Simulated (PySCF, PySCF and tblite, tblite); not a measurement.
# cyclopropylmethylamine (C4H9N): a scan of pyramidal angle, part 2 of 4

PySCF and tblite. Atoms count from 0.

### Step 9. Shieldings, coordinate held at -26.6: PBE0/pcSseg-1

What the job is given:

```
{"job": {"kind": "nmr", "xc": "PBE0", "basis": "pcSseg-1", "every": 1, "pop": false}, "charge": 0, "multiplicity": 1}
N      2.073560    -0.185220     0.528722
C      0.830236    -0.822233     0.170286
C     -0.155182     0.077617    -0.558740
C     -1.627494    -0.180776    -0.461647
C     -1.028470     1.005706     0.230774
H      1.990046     0.558914     1.203179
H      2.673773     0.051716    -0.244868
H      1.069871    -1.685795    -0.458345
H      0.370348    -1.190358     1.091741
H      0.218722     0.444421    -1.508573
H     -2.240169    -0.014044    -1.334572
H     -1.957044    -1.010710     0.145109
H     -0.951668     0.975980     1.307880
H     -1.233304     1.990527    -0.161754
```

The program printed:

```text
coarse grid: 10992 points
cycle   1  E = -212.2016233237  dE =  5.921e-01  |g| = 4.129e-01  |ddm| = 3.154e+00
cycle   2  E = -212.1926267450  dE =  8.997e-03  |g| = 4.773e-01  |ddm| = 7.929e-01
cycle   3  E = -212.2451774383  dE = -5.255e-02  |g| = 3.030e-02  |ddm| = 4.207e-01
cycle   4  E = -212.2453176901  dE = -1.403e-04  |g| = 1.389e-02  |ddm| = 3.284e-02
cycle   5  E = -212.2453552069  dE = -3.752e-05  |g| = 5.035e-03  |ddm| = 1.588e-02
cycle   6  E = -212.2453607364  dE = -5.529e-06  |g| = 6.160e-04  |ddm| = 4.892e-03
final grid: 104176 points
cycle   7  E = -212.2729969810  dE = -3.483e-05  |g| = 8.054e-03  |ddm| = 2.496e-02
cycle   8  E = -212.2729915945  dE =  5.387e-06  |g| = 9.471e-03  |ddm| = 1.506e-02
cycle   9  E = -212.2730133648  dE = -2.177e-05  |g| = 3.496e-04  |ddm| = 7.918e-03
cycle  10  E = -212.2730133858  dE = -2.099e-08  |g| = 1.800e-04  |ddm| = 4.158e-04
cycle  11  E = -212.2730133930  dE = -7.160e-09  |g| = 3.266e-05  |ddm| = 1.558e-04
cycle  12  E = -212.2730133932  dE = -2.361e-10  |g| = 8.916e-06  |ddm| = 4.219e-05
converged SCF energy = -212.2730133932

GIAO shielding tensors (ppm)
atom      isotropic    diamagn.    paramagn.     s11        s22        s33       span
  0 N      235.120     316.275     -81.155    198.809    241.191    265.361     66.552
  1 C      133.786     242.160    -108.374    105.844    139.243    156.273     50.428
  2 C      166.308     249.897     -83.589    130.653    155.632    212.637     81.984
  3 C      182.824     253.244     -70.421    157.464    177.040    213.966     56.502
  4 C      181.901     251.771     -69.871    149.821    176.607    219.274     69.453
  5 H       30.904      32.380      -1.475     23.749     29.338     39.627     15.878
  6 H       31.151      31.671      -0.521     24.473     27.997     40.983     16.510
  7 H       28.168      29.253      -1.086     21.971     28.861     33.672     11.701
  8 H       30.013      30.350      -0.337     23.740     31.357     34.943     11.203
  9 H       31.101      32.527      -1.426     25.200     28.844     39.260     14.060
 10 H       31.303      30.817       0.486     25.544     26.810     41.555     16.011
 11 H       31.684      31.565       0.118     25.780     28.895     40.376     14.596
 12 H       31.768      31.886      -0.118     26.734     28.424     40.146     13.413
 13 H       31.314      31.045       0.269     25.639     26.816     41.486     15.847
```

Run time: 5.4 s. Hardware: 1 thread of AMD EPYC 9R45, shared host; peak memory 0.63 GiB.

This run: HOMO -6.35 eV, LUMO 1.61 eV; dipole 0.99 D.

### Step 10. Shieldings, coordinate held at 36: PBE0/pcSseg-1

What the job is given:

```
{"job": {"kind": "nmr", "xc": "PBE0", "basis": "pcSseg-1", "every": 1, "pop": false}, "charge": 0, "multiplicity": 1}
N      2.119355    -0.022261     0.165408
C      0.856609    -0.742127     0.062830
C     -0.185036     0.148900    -0.571745
C     -1.636782    -0.198680    -0.453621
C     -1.085994     0.979609     0.291283
H      1.995898     0.799848     0.748457
H      2.821296    -0.607934     0.605536
H      1.030863    -1.615496    -0.575026
H      0.479904    -1.104258     1.035065
H      0.154376     0.588017    -1.500666
H     -2.282334    -0.019496    -1.299609
H     -1.898909    -1.079548     0.113283
H     -0.984917     0.895297     1.363423
H     -1.354946     1.970624    -0.041239
```

The program printed:

```text
coarse grid: 10992 points
cycle   1  E = -212.2034475394  dE =  5.812e-01  |g| = 4.095e-01  |ddm| = 3.151e+00
cycle   2  E = -212.1932230080  dE =  1.022e-02  |g| = 4.784e-01  |ddm| = 7.666e-01
cycle   3  E = -212.2464293974  dE = -5.321e-02  |g| = 3.461e-02  |ddm| = 4.133e-01
cycle   4  E = -212.2466139813  dE = -1.846e-04  |g| = 1.598e-02  |ddm| = 3.449e-02
cycle   5  E = -212.2466662603  dE = -5.228e-05  |g| = 4.755e-03  |ddm| = 1.525e-02
cycle   6  E = -212.2466712207  dE = -4.960e-06  |g| = 6.985e-04  |ddm| = 4.496e-03
final grid: 104176 points
cycle   7  E = -212.2742332658  dE = -3.511e-05  |g| = 8.254e-03  |ddm| = 2.614e-02
cycle   8  E = -212.2742271740  dE =  6.092e-06  |g| = 9.799e-03  |ddm| = 1.512e-02
cycle   9  E = -212.2742504662  dE = -2.329e-05  |g| = 4.344e-04  |ddm| = 8.086e-03
cycle  10  E = -212.2742504991  dE = -3.285e-08  |g| = 2.107e-04  |ddm| = 4.884e-04
cycle  11  E = -212.2742505088  dE = -9.691e-09  |g| = 3.390e-05  |ddm| = 1.844e-04
cycle  12  E = -212.2742505090  dE = -2.343e-10  |g| = 1.186e-05  |ddm| = 4.101e-05
converged SCF energy = -212.2742505090

GIAO shielding tensors (ppm)
atom      isotropic    diamagn.    paramagn.     s11        s22        s33       span
  0 N      229.194     313.311     -84.117    187.354    238.237    261.992     74.638
  1 C      132.961     243.886    -110.925    113.096    134.607    151.180     38.085
  2 C      171.016     248.102     -77.086    138.782    157.429    216.836     78.055
  3 C      184.684     252.830     -68.147    158.429    177.516    218.106     59.677
  4 C      180.159     251.731     -71.572    147.707    175.995    216.775     69.068
  5 H       31.184      31.826      -0.642     23.837     31.103     38.613     14.776
  6 H       30.975      29.675       1.300     23.295     27.599     42.031     18.736
  7 H       28.261      29.643      -1.382     23.036     28.531     33.216     10.180
  8 H       29.618      31.396      -1.778     24.061     30.676     34.116     10.055
  9 H       30.709      31.424      -0.714     24.577     28.075     39.476     14.898
 10 H       31.310      30.522       0.788     25.453     26.814     41.663     16.209
 11 H       31.748      31.470       0.278     25.744     28.839     40.660     14.916
 12 H       31.780      31.692       0.088     26.651     28.347     40.342     13.692
 13 H       31.235      30.742       0.493     25.559     26.775     41.370     15.811
```

Run time: 5.2 s. Hardware: 1 thread of AMD EPYC 9R45, shared host; peak memory 0.63 GiB.

This run: HOMO -6.72 eV, LUMO 1.60 eV; dipole 1.26 D.

### Step 11. Shieldings, coordinate held at 13.7: PBE0/pcSseg-1

What the job is given:

```
{"job": {"kind": "nmr", "xc": "PBE0", "basis": "pcSseg-1", "every": 1, "pop": false}, "charge": 0, "multiplicity": 1}
N      2.070148    -0.052294     0.307355
C      0.837594    -0.761370     0.114586
C     -0.182499     0.137649    -0.549826
C     -1.641469    -0.191618    -0.470244
C     -1.096266     0.979236     0.289166
H      2.036829     0.840826     0.757231
H      2.933969    -0.553425     0.339023
H      1.043162    -1.622243    -0.530481
H      0.405515    -1.149514     1.059058
H      0.181145     0.574599    -1.471329
H     -2.261229    -0.003950    -1.333633
H     -1.932162    -1.067771     0.089503
H     -1.023449     0.894873     1.363273
H     -1.343238     1.973349    -0.050646
```

The program printed:

```text
coarse grid: 10992 points
cycle   1  E = -212.1967298436  dE =  6.135e-01  |g| = 4.187e-01  |ddm| = 3.169e+00
cycle   2  E = -212.1845007160  dE =  1.223e-02  |g| = 4.967e-01  |ddm| = 7.536e-01
cycle   3  E = -212.2409746438  dE = -5.647e-02  |g| = 2.762e-02  |ddm| = 4.132e-01
cycle   4  E = -212.2410800814  dE = -1.054e-04  |g| = 1.570e-02  |ddm| = 3.336e-02
cycle   5  E = -212.2411328775  dE = -5.280e-05  |g| = 4.035e-03  |ddm| = 1.504e-02
cycle   6  E = -212.2411363938  dE = -3.516e-06  |g| = 6.204e-04  |ddm| = 3.795e-03
final grid: 104176 points
cycle   7  E = -212.2689077558  dE = -3.520e-05  |g| = 8.095e-03  |ddm| = 2.598e-02
cycle   8  E = -212.2689020219  dE =  5.734e-06  |g| = 9.597e-03  |ddm| = 1.471e-02
cycle   9  E = -212.2689241626  dE = -2.214e-05  |g| = 3.888e-04  |ddm| = 7.784e-03
cycle  10  E = -212.2689241882  dE = -2.561e-08  |g| = 1.986e-04  |ddm| = 4.545e-04
cycle  11  E = -212.2689241968  dE = -8.613e-09  |g| = 3.394e-05  |ddm| = 1.734e-04
cycle  12  E = -212.2689241971  dE = -2.416e-10  |g| = 1.053e-05  |ddm| = 4.125e-05
converged SCF energy = -212.2689241971

GIAO shielding tensors (ppm)
atom      isotropic    diamagn.    paramagn.     s11        s22        s33       span
  0 N      246.835     316.206     -69.371    185.088    268.167    287.250    102.162
  1 C      134.391     241.912    -107.521    111.148    139.070    152.956     41.808
  2 C      169.625     247.985     -78.359    135.707    156.554    216.615     80.908
  3 C      185.481     252.929     -67.448    159.944    178.280    218.217     58.273
  4 C      180.584     251.659     -71.075    148.279    176.414    217.058     68.779
  5 H       31.392      32.290      -0.899     23.467     30.683     40.024     16.557
  6 H       30.994      30.535       0.459     23.032     26.928     43.022     19.990
  7 H       28.196      29.460      -1.264     23.099     28.598     32.891      9.792
  8 H       29.265      30.267      -1.003     23.166     30.353     34.275     11.108
  9 H       30.790      31.585      -0.795     24.787     28.168     39.416     14.628
 10 H       31.404      30.560       0.845     25.551     26.907     41.754     16.203
 11 H       31.736      31.369       0.367     25.698     28.816     40.692     14.994
 12 H       31.736      31.555       0.182     26.704     28.188     40.317     13.614
 13 H       31.266      30.798       0.468     25.642     26.811     41.347     15.705
```

Wall time 5.5 s (1 thread of AMD EPYC 9R45, shared host); peak memory 0.63 GiB.

Key values: HOMO -6.09 eV, LUMO 1.78 eV; dipole 0.56 D.

### Step 12. Shieldings, coordinate held at -13.9: PBE0/pcSseg-1

What the job is given:

```
{"job": {"kind": "nmr", "xc": "PBE0", "basis": "pcSseg-1", "every": 1, "pop": false}, "charge": 0, "multiplicity": 1}
N      2.058705    -0.139765     0.495531
C      0.830936    -0.796749     0.155467
C     -0.173834     0.089645    -0.569996
C     -1.641425    -0.188604    -0.457895
C     -1.052829     1.010061     0.221960
H      2.068111     0.502303     1.262596
H      2.765466    -0.028716    -0.203019
H      1.069821    -1.658142    -0.477514
H      0.374979    -1.170156     1.078206
H      0.187891     0.457840    -1.523680
H     -2.265373    -0.035849    -1.325256
H     -1.953597    -1.018951     0.157649
H     -0.966826     0.988909     1.298396
H     -1.273920     1.989405    -0.175220
```

The program printed:

```text
coarse grid: 10992 points
cycle   1  E = -212.1961809091  dE =  6.073e-01  |g| = 4.197e-01  |ddm| = 3.164e+00
cycle   2  E = -212.1853481644  dE =  1.083e-02  |g| = 4.920e-01  |ddm| = 7.826e-01
cycle   3  E = -212.2409396780  dE = -5.559e-02  |g| = 2.699e-02  |ddm| = 4.246e-01
cycle   4  E = -212.2410442737  dE = -1.046e-04  |g| = 1.433e-02  |ddm| = 3.310e-02
cycle   5  E = -212.2410864858  dE = -4.221e-05  |g| = 4.488e-03  |ddm| = 1.589e-02
cycle   6  E = -212.2410908460  dE = -4.360e-06  |g| = 5.910e-04  |ddm| = 4.316e-03
final grid: 104176 points
cycle   7  E = -212.2690164173  dE = -3.428e-05  |g| = 8.140e-03  |ddm| = 2.472e-02
cycle   8  E = -212.2690108660  dE =  5.551e-06  |g| = 9.587e-03  |ddm| = 1.508e-02
cycle   9  E = -212.2690330518  dE = -2.219e-05  |g| = 3.503e-04  |ddm| = 7.935e-03
cycle  10  E = -212.2690330728  dE = -2.093e-08  |g| = 1.801e-04  |ddm| = 4.134e-04
cycle  11  E = -212.2690330799  dE = -7.139e-09  |g| = 3.204e-05  |ddm| = 1.567e-04
cycle  12  E = -212.2690330801  dE = -2.223e-10  |g| = 9.137e-06  |ddm| = 4.155e-05
converged SCF energy = -212.2690330801

GIAO shielding tensors (ppm)
atom      isotropic    diamagn.    paramagn.     s11        s22        s33       span
  0 N      246.534     316.699     -70.165    197.207    258.129    284.265     87.058
  1 C      134.200     241.585    -107.385    104.393    140.804    157.405     53.012
  2 C      165.924     249.153     -83.229    129.676    156.017    212.078     82.401
  3 C      183.167     253.286     -70.119    158.156    177.436    213.910     55.755
  4 C      181.820     251.526     -69.706    149.853    176.493    219.115     69.262
  5 H       30.965      32.264      -1.299     23.281     28.918     40.696     17.415
  6 H       31.144      31.572      -0.429     23.920     27.574     41.936     18.016
  7 H       28.066      29.158      -1.092     21.614     29.066     33.519     11.905
  8 H       29.893      30.205      -0.313     23.277     31.608     34.794     11.517
  9 H       31.034      32.220      -1.186     25.144     28.851     39.107     13.963
 10 H       31.339      30.762       0.576     25.573     26.846     41.597     16.024
 11 H       31.730      31.546       0.184     25.817     28.999     40.375     14.557
 12 H       31.767      31.811      -0.044     26.724     28.479     40.098     13.374
 13 H       31.308      30.918       0.389     25.621     26.819     41.484     15.863
```

Run time: 5.2 s. Hardware: 1 thread of AMD EPYC 9R45, shared host; peak memory 0.63 GiB.

This run: HOMO -6.11 eV, LUMO 1.67 eV; dipole 0.59 D.

### Step 13. Shieldings, coordinate held at -36.1: PBE0/pcSseg-1

What the job is given:

```
{"job": {"kind": "nmr", "xc": "PBE0", "basis": "pcSseg-1", "every": 1, "pop": false}, "charge": 0, "multiplicity": 1}
N      2.091426    -0.216123     0.552875
C      0.832630    -0.846516     0.185243
C     -0.135769     0.067101    -0.542924
C     -1.612691    -0.173139    -0.462293
C     -1.006402     1.002681     0.241494
H      1.911383     0.596088     1.134904
H      2.574102     0.109858    -0.278629
H      1.070637    -1.710080    -0.444191
H      0.368931    -1.214389     1.104829
H      0.249987     0.435920    -1.487845
H     -2.212626     0.006149    -1.341795
H     -1.957318    -1.002266     0.137163
H     -0.945464     0.970234     1.319488
H     -1.195056     1.990606    -0.151395
```

The program printed:

```text
coarse grid: 10992 points
cycle   1  E = -212.2051368107  dE =  5.756e-01  |g| = 4.051e-01  |ddm| = 3.143e+00
cycle   2  E = -212.1976002077  dE =  7.537e-03  |g| = 4.633e-01  |ddm| = 7.847e-01
cycle   3  E = -212.2473392918  dE = -4.974e-02  |g| = 3.294e-02  |ddm| = 4.117e-01
cycle   4  E = -212.2475080115  dE = -1.687e-04  |g| = 1.418e-02  |ddm| = 3.212e-02
cycle   5  E = -212.2475464011  dE = -3.839e-05  |g| = 5.321e-03  |ddm| = 1.621e-02
cycle   6  E = -212.2475525900  dE = -6.189e-06  |g| = 6.621e-04  |ddm| = 5.184e-03
final grid: 104176 points
cycle   7  E = -212.2750642468  dE = -3.392e-05  |g| = 8.144e-03  |ddm| = 2.511e-02
cycle   8  E = -212.2750587413  dE =  5.506e-06  |g| = 9.558e-03  |ddm| = 1.524e-02
cycle   9  E = -212.2750810663  dE = -2.233e-05  |g| = 3.519e-04  |ddm| = 8.050e-03
cycle  10  E = -212.2750810878  dE = -2.150e-08  |g| = 1.773e-04  |ddm| = 4.219e-04
cycle  11  E = -212.2750810948  dE = -6.982e-09  |g| = 3.227e-05  |ddm| = 1.513e-04
cycle  12  E = -212.2750810950  dE = -2.284e-10  |g| = 8.623e-06  |ddm| = 3.986e-05
converged SCF energy = -212.2750810950

GIAO shielding tensors (ppm)
atom      isotropic    diamagn.    paramagn.     s11        s22        s33       span
  0 N      224.686     316.446     -91.760    200.521    224.111    249.427     48.905
  1 C      133.467     242.995    -109.528    107.224    137.859    155.319     48.095
  2 C      166.320     250.632     -84.313    130.769    155.142    213.048     82.280
  3 C      182.540     253.210     -70.670    156.954    176.673    213.994     57.040
  4 C      181.942     251.948     -70.006    149.850    176.792    219.184     69.334
  5 H       30.907      32.522      -1.615     24.220     29.861     38.639     14.419
  6 H       31.177      31.754      -0.578     25.070     28.414     40.045     14.975
  7 H       28.271      29.436      -1.165     22.363     28.671     33.780     11.418
  8 H       30.108      30.542      -0.434     24.191     31.074     35.058     10.867
  9 H       31.144      32.789      -1.645     25.210     28.849     39.373     14.164
 10 H       31.265      30.861       0.404     25.507     26.776     41.512     16.005
 11 H       31.636      31.589       0.047     25.743     28.797     40.366     14.623
 12 H       31.738      31.912      -0.174     26.727     28.330     40.159     13.433
 13 H       31.322      31.135       0.187     25.649     26.813     41.504     15.854
```

Wall time 5.2 s (1 thread of AMD EPYC 9R45, shared host); peak memory 0.63 GiB.

This run: HOMO -6.66 eV, LUMO 1.53 eV; dipole 1.38 D.

### Step 14. Couplings, coordinate held at 43.8: B3LYP/pcJ-1+6-31G*

What the job is given:

```
{"job": {"kind": "j", "xc": "B3LYP", "basis": {"default": "6-31G*", "H": "pcJ-1", "N": "pcJ-1"}, "nuclei": ["H", "N"], "every": 1, "pop": false}, "charge": 0, "multiplicity": 1}
N      2.151526    -0.010479     0.115074
C      0.868834    -0.734381     0.041210
C     -0.184037     0.151187    -0.581680
C     -1.632822    -0.202323    -0.446408
C     -1.078287     0.978806     0.291183
H      1.960555     0.754519     0.765708
H      2.743747    -0.611949     0.690109
H      1.026905    -1.615468    -0.590792
H      0.518588    -1.080513     1.025463
H      0.142593     0.590845    -1.514863
H     -2.288276    -0.025376    -1.284949
H     -1.885694    -1.084683     0.122232
H     -0.965920     0.897162     1.362499
H     -1.355911     1.967763    -0.039835
```

The program printed:

```text
coarse grid: 10992 points
cycle   1  E = -212.5362302697  dE =  5.324e-01  |g| = 4.745e-01  |ddm| = 2.919e+00
cycle   2  E = -212.5096563117  dE =  2.657e-02  |g| = 5.972e-01  |ddm| = 9.611e-01
cycle   3  E = -212.5944230120  dE = -8.477e-02  |g| = 4.672e-02  |ddm| = 5.292e-01
cycle   4  E = -212.5947213676  dE = -2.984e-04  |g| = 2.521e-02  |ddm| = 4.716e-02
cycle   5  E = -212.5948578002  dE = -1.364e-04  |g| = 5.186e-03  |ddm| = 2.291e-02
cycle   6  E = -212.5948636002  dE = -5.800e-06  |g| = 9.537e-04  |ddm| = 5.350e-03
final grid: 104176 points
cycle   7  E = -212.5688208603  dE = -4.426e-05  |g| = 7.019e-03  |ddm| = 2.029e-02
cycle   8  E = -212.5688146613  dE =  6.199e-06  |g| = 8.645e-03  |ddm| = 1.413e-02
cycle   9  E = -212.5688337243  dE = -1.906e-05  |g| = 4.144e-04  |ddm| = 7.966e-03
cycle  10  E = -212.5688337466  dE = -2.224e-08  |g| = 2.629e-04  |ddm| = 5.174e-04
cycle  11  E = -212.5688337622  dE = -1.558e-08  |g| = 3.814e-05  |ddm| = 2.230e-04
cycle  12  E = -212.5688337624  dE = -2.926e-10  |g| = 1.321e-05  |ddm| = 4.335e-05
converged SCF energy = -212.5688337624

Indirect spin-spin couplings (Hz)
  i      j    bonds     total        FC       PSO       DSO        SD
  0 N    5 H    1    -52.922   -49.524    -3.066    -0.229    -0.102
  0 N    6 H    1    -53.169   -49.687    -3.160    -0.211    -0.112
  0 N    7 H    2     -4.692    -4.640    -0.151     0.086     0.012
  0 N    8 H    2      0.491     0.407    -0.117     0.141     0.059
  0 N    9 H    3     -1.386    -1.396     0.023    -0.030     0.017
  0 N   11 H    4      0.398     0.346    -0.049     0.112    -0.011
  5 H    6 H    2    -15.527   -16.288     4.193    -3.432         -
  5 H    7 H    3     15.933    16.521     3.030    -3.618         -
  5 H    8 H    3      3.309     3.459     0.205    -0.355         -
  5 H    9 H    4     -0.299    -0.201     0.347    -0.444         -
  5 H   10 H    5     -0.307     0.053     0.896    -1.256         -
  5 H   11 H    5     -0.239     0.038     0.648    -0.925         -
  5 H   12 H    5      0.211     0.018    -1.064     1.257         -
  6 H    7 H    3      1.806     1.966     0.636    -0.795         -
  6 H    8 H    3      4.129     4.236     0.044    -0.151         -
  6 H    9 H    4     -0.327    -0.126     1.903    -2.104         -
  6 H   10 H    5     -0.185     0.129     1.156    -1.469         -
  6 H   11 H    5     -0.351    -0.150     0.770    -0.970         -
  6 H   13 H    5     -0.243     0.024     1.174    -1.442         -
  7 H    8 H    2    -10.804   -10.339     1.599    -2.064         -
  7 H    9 H    3      2.312     2.504     0.381    -0.573         -
  7 H   10 H    4     -0.562    -0.210     0.643    -0.994         -
  7 H   11 H    4     -0.388    -0.382    -0.086     0.080         -
  7 H   12 H    4     -1.101    -0.604     1.042    -1.539         -
  7 H   13 H    4      0.826     1.398     1.311    -1.883         -
  8 H    9 H    3      9.240    10.207     1.872    -2.839         -
  8 H   10 H    4     -0.832    -0.318     1.148    -1.662         -
  8 H   11 H    4      0.159    -0.271    -0.940     1.370         -
  8 H   13 H    4     -0.729    -0.217     1.104    -1.616         -
  9 H   10 H    3      9.579     9.618     0.276    -0.315         -
  9 H   11 H    3      4.717     5.605     1.894    -2.783         -
  9 H   12 H    3      4.344     5.225     1.884    -2.764         -
  9 H   13 H    3      8.678     8.706     0.248    -0.276         -
 10 H   11 H    2     -6.561    -5.921     2.386    -3.027         -
 10 H   12 H    3      5.034     5.920     1.933    -2.819         -
 10 H   13 H    3      9.749     9.823     0.421    -0.496         -
 11 H   12 H    3     10.301    10.342     0.302    -0.343         -
 11 H   13 H    3      5.204     6.095     1.943    -2.834         -
 12 H   13 H    2     -6.493    -5.865     2.346    -2.974         -
```

Wall time 9 s (1 thread of AMD EPYC 9R45, shared host); peak memory 0.78 GiB.

In short: HOMO -6.79 eV, LUMO 1.25 eV; dipole 1.55 D.

(Continued in part 3 of 4.)
